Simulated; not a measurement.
Input (CCSD(T)/cc-pVTZ):

Input:
```yaml
crystal:
  periodic: [false, false, false]
  atoms:
    - {symbol: C, position_ang: [1.31060113, 0.01504024, 0.00000187]}
    - {symbol: C, position_ang: [0.00000000, -0.00000000, -0.00000000]}
    - {symbol: C, position_ang: [-1.31060113, -0.01504024, -0.00000187]}
    - {symbol: H, position_ang: [1.87750632, -0.40569906, -0.83203234]}
    - {symbol: H, position_ang: [1.86769925, 0.44867841, 0.83203769]}
    - {symbol: H, position_ang: [-1.87662651, 0.32924458, -0.86704697]}
    - {symbol: H, position_ang: [-1.86857905, -0.37222393, 0.86704163]}
basis:
  gaussian:
    orbitals: cc-pVTZ
total_charge: 1
magnetization: {spin_polarized: true, initial_magnetization: 1}
correlation: {method: ccsd_t, electrons: outside_noble_gas}
```

Output:

```
Functional definition: HF
integrals: 0.53 GiB planned
828 factors; integrals over basis functions are off by at most 7.4e-4 eV
mean field: 0.37 GiB planned
mean field evaluation 1: about -3142.6963 eV, gradient 2.1e1 eV
mean field evaluation 2: about -3142.7006 eV, gradient 2.1e1 eV
mean field evaluation 4: about -3145.5291 eV, gradient 2.7e0 eV
mean field evaluation 8: about -3145.6614 eV, gradient 3.3e-1 eV
mean field evaluation 16: about -3142.6953 eV, gradient 2.1e1 eV
mean field evaluation 32: about -3143.8776 eV, gradient 1.6e-1 eV
mean field evaluation 64: about -3141.6520 eV, gradient 1.1e0 eV
mean field -3145.66885566 eV, -115.6011982344 hartree, gradient 2.9e-6 eV, S^2 0.852652; 1 other end points of the search recorded, 0 dependent functions left out
determinant -3145.66885566 eV, -115.6011982344 hartree, with singles and doubles -3158.23903107 eV, -116.0631436606 hartree
determinant -3143.87872511 eV, -115.5354121501 hartree, with singles and doubles -3156.06169062 eV, -115.9831278747 hartree
3 core orbitals not correlated
reference -3145.66885566 eV, -115.6011982344 hartree; 8, 7 occupied and 135, 136 virtual orbitals, 828 factors
second order -11.31710805 eV of doubles, -0.00000000 eV of singles
coupled cluster: 1.23 GiB planned
cycle   1  -12.37401305 eV  change    -1.0e0 eV  update   2.4e-2
cycle   2  -12.40663840 eV  change   -3.3e-2 eV  update   6.0e-3
cycle   3  -12.40585574 eV  change    7.8e-4 eV  update   3.1e-3
cycle   4  -12.40954880 eV  change   -3.7e-3 eV  update   1.7e-3
cycle   5  -12.41116142 eV  change   -1.6e-3 eV  update   9.7e-4
cycle   6  -12.41195892 eV  change   -8.0e-4 eV  update   3.7e-4
cycle   7  -12.41197988 eV  change   -2.1e-5 eV  update   1.6e-4
cycle   8  -12.41187443 eV  change    1.1e-4 eV  update   7.7e-5
cycle   9  -12.41178199 eV  change    9.2e-5 eV  update   2.8e-5
cycle  10  -12.41176697 eV  change    1.5e-5 eV  update   9.8e-6
coupled cluster: 1.23 GiB planned
perturbative correction -0.56936287 eV, -0.0209236997 hartree
Total energy: -3158.64998550 eV, -116.0782459571 hartree
```

The determinant is spin-contaminated: <S^2> is 0.85 against 0.75 for a pure state.
